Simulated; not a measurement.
# CH2NP (SMILES NC#P) at 6 levels

Aim: a comparison of 6 runs (BLYP/STO-3G, HSE06/STO-3G, SVWN5/STO-3G, UB3LYP/STO-3G, UMP2/STO-3G, CCSD/STO-3G) of CH2NP. 

The results are computed with an electronic-structure code.

79 further runs of the same task are left out: 14 that didn't finish, 65 set aside as unsound or not needed.

## Step 1: The molecule

CH2NP has 5 atoms, charge 0, and is taken as a singlet. As SMILES, `NC#P`. The P3–C2 distance was set to 2.337 Å, away from the relaxed value.

Bond lengths: N1–C2 1.324 Å, N1–H4 1.010 Å, N1–H5 1.010 Å. Angles: C2–N1–H4 117.7°, C2–N1–H5 117.8°, H4–N1–H5 115.1°. A long bond or contact: C2–P3 2.337 Å.

## Step 2: The energy at BLYP/STO-3G (run 1)

Input file in.yaml:

```yaml
crystal:
  periodic: [false, false, false]
  atoms:
    - {symbol: N, position_ang: [-0.664337, 1.036295, -0.729346]}
    - {symbol: C, position_ang: [-0.020527, 0.077695, -0.081376]}
    - {symbol: P, position_ang: [1.223400, -1.594860, 0.975620]}
    - {symbol: H, position_ang: [-1.460937, 0.771155, -1.291356]}
    - {symbol: H, position_ang: [-0.736177, 1.939815, -0.282896]}
basis:
  gaussian: {orbitals: STO-3G}
accuracy: high
hamiltonian: {xc: {name: BLYP}}
```

Command:

```sh
$ dft run in.yaml --threads 1 --pin off --max-ram 2610MiB --events-out events.jsonl --progress --plain --runs-dir runs
```

The log of the run:

```text
Warning: RAYON_NUM_THREADS=1 ignored (pool sized by the plan → 1); use --threads N
Functional definition: BLYP
  name "BLYP"
  parameter beta = 0.0042
  parameter a = 0.04918
  parameter b = 0.132
  parameter c = 0.2533
  parameter d = 0.349
  exchange = b88_x(beta = beta)
  correlation = lyp_c(a = a, b = b, c = c, d = d)
357 factors; integrals over basis functions are off by at most 1.4e-8 eV
mean field evaluation 1: about -11697.0144 eV, gradient 3.0e1 eV
mean field evaluation 2: about -11642.1859 eV, gradient 8.9e1 eV
mean field evaluation 4: about -11649.3845 eV, gradient 8.2e1 eV
mean field evaluation 8: about -11699.9449 eV, gradient 1.9e-1 eV
mean field evaluation 16: about -11696.8791 eV, gradient 9.1e0 eV
mean field -11699.94523576 eV, -429.9650569064 hartree, gradient 4.1e-8 eV, S^2 0.000000; 1 other end points of the search recorded, 0 dependent functions left out
reference -11699.94527540 eV, -429.9650583630 hartree; 15, 15 occupied and 6, 6 virtual orbitals, 357 factors
Total energy: -11699.94527540 eV, -429.9650583630 hartree
```

Wall time 1 s (1 thread of Arm Neoverse V2, shared host); peak memory 0.093 GiB.

## Step 3: The energy at HSE06/STO-3G (run 2)

Input file input.yaml:

```yaml
crystal:
  periodic: [false, false, false]
  atoms:
    - {symbol: "N", position_ang: [-0.664337, 1.036295, -0.729346]}
    - {symbol: C, position_ang: [-0.020527, 0.077695, -0.081376]}
    - {symbol: P, position_ang: [1.223400, -1.594860, 0.975620]}
    - {symbol: H, position_ang: [-1.460937, 0.771155, -1.291356]}
    - {symbol: H, position_ang: [-0.736177, 1.939815, -0.282896]}
basis:
  gaussian: {orbitals: STO-3G}
hamiltonian: {xc: {name: HSE06}}
accuracy: high
```

Command:

```sh
$ dft run input.yaml --threads 1 --pin off --max-ram 2610MiB --events-out events.jsonl --progress --plain --runs-dir runs
```

The log of the run:

```text
Warning: RAYON_NUM_THREADS=1 ignored (pool sized by the plan → 1); use --threads N
Functional definition: HSE06
  name "HSE06"
  parameter a = 0.25
  parameter omega = 0.11/bohr
  exchange = pbe_x - a*pbe_x_sr(omega) + a*exact_x_sr(omega)
  correlation = pbe_c
357 factors; integrals over basis functions are off by at most 1.4e-8 eV
65 factors; integrals over basis functions are off by at most 1.3e-9 eV
mean field evaluation 1: about -11694.3734 eV, gradient 8.6e0 eV
mean field evaluation 2: about -11691.6211 eV, gradient 2.9e1 eV
mean field evaluation 4: about -11694.5631 eV, gradient 5.7e0 eV
mean field evaluation 8: about -11694.6535 eV, gradient 1.7e-1 eV
mean field evaluation 16: about -11694.6538 eV, gradient 2.8e-5 eV
mean field -11694.65379856 eV, -429.7706001760 hartree, gradient 8.1e-8 eV, S^2 0.000000; 0 other end points of the search recorded, 0 dependent functions left out
reference -11694.65380052 eV, -429.7706002481 hartree; 15, 15 occupied and 6, 6 virtual orbitals, 357 factors
Total energy: -11694.65380052 eV, -429.7706002481 hartree
```

Run time: 1.1 s. Hardware: 1 thread of Arm Neoverse V2, shared host; peak memory 0.094 GiB.

Runs 3 to 5 aren't shown in full; the table further down has their settings and results.

## Step 4: The energy at CCSD/STO-3G (run 6)

Changes to in.yaml since step 2:

```diff
@@ -9,4 +9,9 @@
 basis:
-  gaussian: {orbitals: STO-3G}
+  gaussian:
+    orbitals: STO-3G
+correlation:
+  method: ccsd
+  frozen_orbitals: {C: 1, H: 0, "N": 1, P: 5}
 accuracy: high
-hamiltonian: {xc: {name: BLYP}}
+scf:
+  omitted_lower_state_checks: [cluster_reference, increment]
```

Command:

```sh
$ dft run in.yaml --threads 1 --pin off --max-ram 2610MiB --events-out events.jsonl --progress --plain --runs-dir runs
```

The log of the run:

```text
Warning: RAYON_NUM_THREADS=1 ignored (pool sized by the plan → 1); use --threads N
[... 14 lines left out ...]
7 core orbitals not correlated: weight in the atoms' cores, before any rotation towards them, 1.000 or more for the frozen orbitals, at most 0.000 for the correlated occupied ones
[... 51 lines left out ...]
WARN: these amplitudes may be one of several solutions (largest doubles amplitude 0.60, level shift 2.65 eV)
Total energy: -11676.21735787 eV, -429.0930734773 hartree
Checks for a lower state left out: cluster_reference, increment
```

Wall time 0.26 s (1 thread of Arm Neoverse V2, shared host).

## Step 5: All runs side by side

```
run          level  frozen core orbitals  energy (Eh)  wall time
  1    BLYP/STO-3G                     –  -429.965058        1 s
  2   HSE06/STO-3G                     –  -429.770600      1.1 s
  3   SVWN5/STO-3G                     –  -427.926029      0.8 s
  4  UB3LYP/STO-3G                     –  -430.045601        6 s
  5    UMP2/STO-3G                     7  -429.061871     0.46 s
  6    CCSD/STO-3G                     7  -429.093073     0.26 s
```

## Step 6: Summary of results

| quantity | value |
| --- | --- |
| run 6: total energy | -429.09307 Eh |
| run 6: correlation energy (7 core orbitals frozen) | -246.1 mEh |
| run 6: T1 diagnostic | 0.161 |

Totals of different functionals can't be ranked against each other. In run 6 the T1 diagnostic is large, so a single reference may not serve. In run 6 the log says that unrestricted orbitals would lower the reference, so the values rest on an unstable closed-shell determinant (other closed-shell runs at this shape may share the fault). In runs 1, 2, 3, 4, 5, 6 the basis is minimal, so the values are rough. Spin contamination of the reference: run 5 ⟨S²⟩ = 2.47, run 4 ⟨S²⟩ = 1.22. Where it is this large, the reference is a mixture of spin states, and values that rest on it are in doubt. All runs together took 9.7 s, the longest 6 s.
